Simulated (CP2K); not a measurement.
# [NO2]− (SMILES O=N[O-]) at GFN1-xTB

Aim: the vertical singlet–triplet gap of [NO2]− at GFN1-xTB, from 2 runs. 

The results are computed with CP2K 2026.2.

3 further runs of the same task are left out: 1 that didn't finish, 2 set aside as unsound or not needed.

## (1) Starting point

The species is [NO2]− (3 atoms), meant as a singlet with charge -1. As SMILES, `O=N[O-]`. Geometry: relaxed at GFN2-xTB.

Bond lengths: O1–N2 1.272 Å, N2–O3 1.272 Å. Angles: O1–N2–O3 117.3°.

## (2) Energy and forces at GFN1-xTB

The input, qs.inp:

```
&GLOBAL
  PROJECT qs
  RUN_TYPE ENERGY_FORCE
  PRINT_LEVEL MEDIUM
&END GLOBAL

&FORCE_EVAL
  METHOD QS
  &DFT
    CHARGE -1
    # Quickstep
    &QS
      METHOD XTB
      EPS_DEFAULT 1.0E-10
      &XTB
        GFN_TYPE 1
        CHECK_ATOMIC_CHARGES F
      &END XTB
    &END QS
    &POISSON
      PERIODIC NONE
      POISSON_SOLVER ANALYTIC
    &END POISSON
    &SCF
      SCF_GUESS ATOMIC
      EPS_SCF 1.0E-07
      MAX_SCF 100
      ADDED_MOS 2
      &DIAGONALIZATION
        ALGORITHM STANDARD
      &END DIAGONALIZATION
      &MIXING
        METHOD BROYDEN_MIXING
        ALPHA 0.4
        NBUFFER 8
      &END MIXING
    &END SCF
    # extra output
    &PRINT
      &MOMENTS
        PERIODIC F
        REFERENCE COM
        MAX_MOMENT 1
      &END MOMENTS
      &MO ON
        ENERGIES T
        OCCUPATION_NUMBERS T
        NDIGITS 6
        &EACH
          QS_SCF 0
        &END EACH
        ADD_LAST NUMERIC
      &END MO
      &HIRSHFELD OFF
      &END HIRSHFELD
    &END PRINT
  &END DFT
  # atoms, cell and kinds
  &SUBSYS
    # vacuum box
    &CELL
      ABC 11 11.8 10.7
      PERIODIC NONE
    &END CELL
    &COORD
      O      0.332300     1.015250     0.295330
      N      0.330220    -0.248730     0.154080
      O     -0.662520    -0.766520    -0.449410
    &END COORD
    &TOPOLOGY
      &CENTER_COORDINATES
      &END CENTER_COORDINATES
    &END TOPOLOGY
  &END SUBSYS
  &PRINT
    &FORCES ON
    &END FORCES
  &END PRINT
&END FORCE_EVAL
```

The run is started by

```sh
OMP_NUM_THREADS=1 cp2k.psmp qs.inp > qs.out
```

The program printed (excerpt; [...] marks lines left out):

```text
CP2K| version string:                                       CP2K version 2026.2
[...]
 GLOBAL| Method name                                                        CP2K
[...]
 GLOBAL| Run type                                                   ENERGY_FORCE
[...]
                             - Atoms:                                          3
[...]
                             - Spherical basis functions:                     12
[...]
 Number of electrons:                                                         18
[...]
     1 NoMix/Diag. 0.40E+00    0.0     0.96142339       -12.5403319101 -1.25E+01
[...]
    16 Broy./Diag. 0.40E+00    0.0     0.00000002       -12.6940040795 -7.43E-08
  *** SCF run converged in    16 steps ***
[...]
 TB_DIPOLE| Moment [Debye]          1.31961389      -0.99350850       0.61577998
 TB_DIPOLE| Derivative [a.u.]       0.00000000       0.00000000       0.00000000
[...]
 ENERGY| Total FORCE_EVAL ( QS ) energy [hartree]            -12.694004088801492
 FORCES| Atomic forces [hartree/bohr]
 FORCES|   Atom     x               y               z               |f|
 FORCES|      1 -2.92404730E-03  3.07230709E-03 -1.26793718E-03   4.42682597E-03
 FORCES|      2  6.47777622E-03 -4.94816833E-03  3.01487544E-03   8.69111204E-03
 FORCES|      3 -3.55372892E-03  1.87586125E-03 -1.74693825E-03   4.38173914E-03
 FORCES| Sum    -4.20670443E-17  8.69530142E-17 -2.58040117E-17
 FORCES| Total atomic force                                       9.99815479E-17
[...]
```

It took 0.5 s on 1 thread of Arm Neoverse N1, shared host; peak memory 0.15 GiB.

## (3) The triplet at the same level

qs.inp: that of step 2 with these lines changed.

```diff
@@ -1,12 +1,7 @@
-&GLOBAL
-  PROJECT qs
-  RUN_TYPE ENERGY_FORCE
-  PRINT_LEVEL MEDIUM
-&END GLOBAL
-
 &FORCE_EVAL
-  METHOD QS
+  METHOD QUICKSTEP
   &DFT
     CHARGE -1
-    # Quickstep
+    MULTIPLICITY 3
+    UKS T
     &QS
@@ -26,4 +21,3 @@
       EPS_SCF 1.0E-07
-      MAX_SCF 100
-      ADDED_MOS 2
+      MAX_SCF 150
       &DIAGONALIZATION
@@ -33,3 +27,3 @@
         METHOD BROYDEN_MIXING
-        ALPHA 0.4
+        ALPHA 0.2
         NBUFFER 8
@@ -37,3 +31,2 @@
     &END SCF
-    # extra output
     &PRINT
@@ -57,7 +50,5 @@
   &END DFT
-  # atoms, cell and kinds
   &SUBSYS
-    # vacuum box
     &CELL
-      ABC 11 11.8 10.7
+      ABC [angstrom] 11 11.8 10.7
       PERIODIC NONE
@@ -79 +70,7 @@
 &END FORCE_EVAL
+
+&GLOBAL
+  PROJECT_NAME qs
+  RUN_TYPE ENERGY_FORCE
+  PRINT_LEVEL MEDIUM
+&END GLOBAL
```

The run is started by

```sh
OMP_NUM_THREADS=1 cp2k.psmp -i qs.inp > qs.out 2>&1
```

The program printed (excerpt; [...] marks lines left out):

```text
CP2K| version string:                                       CP2K version 2026.2
[...]
 GLOBAL| Method name                                                        CP2K
[...]
 GLOBAL| Run type                                                   ENERGY_FORCE
[...]
                             - Atoms:                                          3
[...]
                             - Spherical basis functions:                     12
[...]
 Number of electrons:                                                         10
[...]
     1 NoMix/Diag. 0.20E+00    0.0     0.48311652       -12.4617025943 -1.25E+01
[...]
    15 Broy./Diag. 0.20E+00    0.0     0.00000003       -12.5959002495  1.70E-07
  *** SCF run converged in    15 steps ***
[...]
 TB_DIPOLE| Moment [Debye]          1.15910140      -0.87270870       0.54087384
 TB_DIPOLE| Derivative [a.u.]       0.00000000       0.00000000       0.00000000
[...]
 ENERGY| Total FORCE_EVAL ( QS ) energy [hartree]            -12.595900344492172
 FORCES| Atomic forces [hartree/bohr]
 FORCES|   Atom     x               y               z               |f|
 FORCES|      1  3.14848958E-02  4.46598513E-02  2.22698218E-02   5.90063212E-02
 FORCES|      2 -9.28791747E-03  6.91131495E-03 -4.34309898E-03   1.23650392E-02
 FORCES|      3 -2.21969784E-02 -5.15711662E-02 -1.79267228E-02   5.89377504E-02
 FORCES| Sum     4.16333634E-17 -9.02056208E-17 -1.73472348E-17
 FORCES| Total atomic force                                       1.00852950E-16
[...]
```

It took 0.5 s on 1 thread of Arm Neoverse N1, shared host; peak memory 0.15 GiB.

## (4) Outcome

At GFN1-xTB:

```
                                        quantity         value
                           singlet: total energy  -12.69400 Eh
                            singlet: HOMO energy      -3.38 eV
                            singlet: LUMO energy      -0.75 eV
                          singlet: HOMO–LUMO gap       2.62 eV
                      singlet: dispersion energy  -0.88 kJ/mol
               singlet: largest force on an atom    0.447 eV/Å
                           triplet: total energy  -12.59590 Eh
     triplet: HOMO energy (highest over α and β)      -0.62 eV
                      triplet: dispersion energy  -0.88 kJ/mol
               triplet: largest force on an atom    3.034 eV/Å
vertical energy of the triplet above the singlet      2.670 eV
```

The method runs without spin polarisation, so open shells lack the exchange term that lowers high spin: such gaps come out too high and can have the wrong sign. The largest force (singlet) is 0.45 eV/Å: the shape isn't a stationary point for this species at this level. At this shape the triplet lies 2.67 eV (62 kcal/mol) above the singlet.
